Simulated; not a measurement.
Input (RPA@PBE/cc-pV(T+d)Z): A basis named .json is the Basis Set Exchange file of that set.

Input:
```yaml
crystal:
  periodic: [false, false, false]
  atoms:
    - {symbol: O, position_ang: [-0.02110053, 1.07219571, -0.07455918]}
    - {symbol: H, position_ang: [-0.94565317, 1.39081582, 0.04769402]}
    - {symbol: Cl, position_ang: [0.03136922, -0.67222547, -0.00316626]}
    - {symbol: H, position_ang: [0.58118065, 1.45945141, 0.60260595]}
basis:
  gaussian:
    orbitals: cc-pV_T+d_Z.json
hamiltonian:
  xc: pbe
total_charge: 1
magnetization: {spin_polarized: false}
correlation: {method: rpa, electrons: outside_noble_gas}
```

End of the output:

```
integrals: 0.05 GiB planned
579 factors; integrals over basis functions are off by at most 9.2e-4 eV
mean field: 0.27 GiB planned
mean field evaluation 1: about -14573.3224 eV, gradient 8.9e1 eV
mean field evaluation 2: about -14573.3180 eV, gradient 8.9e1 eV
mean field evaluation 4: about -14583.5517 eV, gradient 2.8e1 eV
mean field evaluation 8: about -14585.3622 eV, gradient 6.6e-1 eV
mean field evaluation 16: about -14585.3631 eV, gradient 2.7e-5 eV
mean field -14585.36305849 eV, -536.0022060853 hartree, gradient 3.8e-6 eV, S^2 0.000000; 0 other end points of the search recorded, 0 dependent functions left out
6 core orbitals not correlated
reference -14562.40483132 eV, -535.1585067984 hartree; 7, 7 occupied and 84, 84 virtual orbitals, 579 factors
Total energy: -14581.47398303 eV, -535.8592851984 hartree
```
